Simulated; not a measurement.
The input, for the program:

```yaml
crystal:
  periodic: [false, false, false]
  atoms:
    - {symbol: B, position_ang: [0.000000, 0.000000, 0.000000]}
    - {symbol: F, position_ang: [0.000000, 0.000000, 1.910000]}
basis:
  gaussian: {orbitals: 6-31G, fitting: {mean_field: def2-universal-jkfit}}
total_charge: 1
magnetization: {spin_polarized: true, initial_magnetization: 1}
hamiltonian: {xc: {name: PBE0}}
correlation: {method: ccsdt_q, electrons: outside_noble_gas}
```

```sh
$ dft run in.yaml --threads 1 --pin off --events-out ev --progress --plain --max-ram 2393MiB
```

The program prints:

```
152 factors; integrals over basis functions are off by at most 3.4e-3 eV
mean field evaluation 1: about -3350.9404 eV, gradient 7.0e1 eV
mean field evaluation 2: about -3350.9405 eV, gradient 7.0e1 eV
mean field evaluation 4: about -3365.9356 eV, gradient 2.7e1 eV
mean field evaluation 8: about -3372.8154 eV, gradient 1.4e0 eV
mean field evaluation 16: about -3372.8523 eV, gradient 1.7e-4 eV
mean field evaluation 32: about -3372.3802 eV, gradient 5.8e0 eV
mean field -3372.85229508 eV, -123.9500356427 hartree, gradient 2.9e-6 eV, S^2 0.812111; 4 other end points of the search recorded, 0 dependent functions left out
2 core orbitals not correlated: weight in the atoms' cores, before any rotation towards them, 1.000 or more for the frozen orbitals, at most 0.000 for the correlated occupied ones
reference -3362.21099844 eV, -123.5589752042 hartree; 5, 4 occupied and 11, 12 virtual orbitals, 152 factors
second order -4.20696288 eV of doubles, -0.35203649 eV of singles
cycle   1  -4.18479822 eV  change    3.8e-1 eV  update   1.3e-1
cycle   2  -4.58500220 eV  change   -4.0e-1 eV  update   1.0e-1
cycle   3  -4.84030480 eV  change   -2.6e-1 eV  update   4.0e-2
cycle   4  -4.93841421 eV  change   -9.8e-2 eV  update   2.5e-2
...
cycle  16  -4.98300556 eV  change   -5.3e-6 eV  update   3.6e-5
cycle  17  -4.98301570 eV  change   -1.0e-5 eV  update   2.5e-5
cycle  18  -4.98301326 eV  change    2.4e-6 eV  update   1.8e-5
cycle  19  -4.98302531 eV  change   -1.2e-5 eV  update   8.8e-6
cycle  20  -4.98303191 eV  change   -6.6e-6 eV  update   6.4e-6
cycle  21  -4.98302968 eV  change    2.2e-6 eV  update   3.4e-6
cycle  22  -4.98303094 eV  change   -1.3e-6 eV  update   2.4e-6
cycle  23  -4.98303016 eV  change    7.8e-7 eV  update   1.5e-6
cycle  24  -4.98302894 eV  change    1.2e-6 eV  update   1.1e-6
cycle  25  -4.98302853 eV  change    4.0e-7 eV  update   7.6e-7
perturbative correction -0.02226045 eV, -0.0008180566 hartree
Total energy: -3367.21628743 eV, -123.7429161819 hartree
```

Ran on 1 thread of Intel Xeon 6975P-C, shared host: 2.5 s wall, 0.13 GiB peak host memory.
